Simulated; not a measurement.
Input file for the program: R-RI-MP2/aug-cc-pVTZ on CH4 (SMILES C) with ghost functions, monomers drawn apart or pushed together. Files ending in .json are basis or fitting sets from the Basis Set Exchange.

Input:
```yaml
crystal:
  periodic: [false, false, false]
  atoms:
    - {symbol: C, position_ang: [-0.00182097, 0.15339265, 0.24147664]}
    - {symbol: H, position_ang: [-0.92165666, -0.32997903, 0.56776803]}
    - {symbol: H, position_ang: [0.85327762, -0.44232511, 0.55804959]}
    - {symbol: H, position_ang: [-0.00231193, 0.23943448, -0.84429439]}
    - {symbol: H, position_ang: [0.06360676, 1.14630159, 0.68426268]}
basis:
  gaussian:
    orbitals: aug-cc-pVTZ
    fitting: {mean_field: def2-universal-JKFIT, correlation: aug-cc-pVTZ-RIFIT.json}
    ghost_atoms:
      - {symbol: Ge, position_ang: [0.00142745, -0.12261595, 3.67581386]}
      - {symbol: H, position_ang: [0.95642481, -1.16045484, 3.06917628]}
      - {symbol: H, position_ang: [0.45969183, 1.28872789, 3.28182072]}
      - {symbol: H, position_ang: [0.01042272, -0.25353412, 5.20669352]}
      - {symbol: H, position_ang: [-1.42089429, -0.36553931, 3.15123483]}
magnetization: {spin_polarized: false}
correlation: {method: mp2, electrons: outside_noble_gas}
scf: {lower_state_search: off}
```

Output:

```
WARN dft: RAYON_NUM_THREADS=1 ignored (pool sized by the plan → 1); use --threads N
Functional definition: HF
these checks for a lower state are left out or cut short: stability, starts, cluster_reference, orbital_swaps, neighbouring_geometries, increment
integrals: 0.30 GiB planned
485 factors; integrals over basis functions are off by at most 1.1e0 eV
mean field: 0.49 GiB planned
mean field evaluation 1: about -1092.8184 eV, gradient 2.5e1 eV
mean field evaluation 2: about -1094.0510 eV, gradient 9.4e0 eV
mean field evaluation 4: about -1094.2675 eV, gradient 2.0e-1 eV
mean field evaluation 8: about -1094.2678 eV, gradient 1.4e-6 eV
mean field -1094.26778091 eV, -40.2135992270 hartree, gradient 1.4e-6 eV, S^2 0.000000; 0 other end points of the search recorded, 0 dependent functions left out
1 core orbitals not correlated
665 factors; their error is unknown
reference -1094.26778091 eV, -40.2135992270 hartree; 4, 4 occupied and 284, 284 virtual orbitals, 665 factors
second order -5.46841067 eV of doubles, -0.00000000 eV of singles
Total energy: -1099.73619158 eV, -40.4145596124 hartree
Checks for a lower state left out: stability, starts, cluster_reference, orbital_swaps, neighbouring_geometries, increment
```

The run converged.

Cost: around 3 core-seconds (rough).
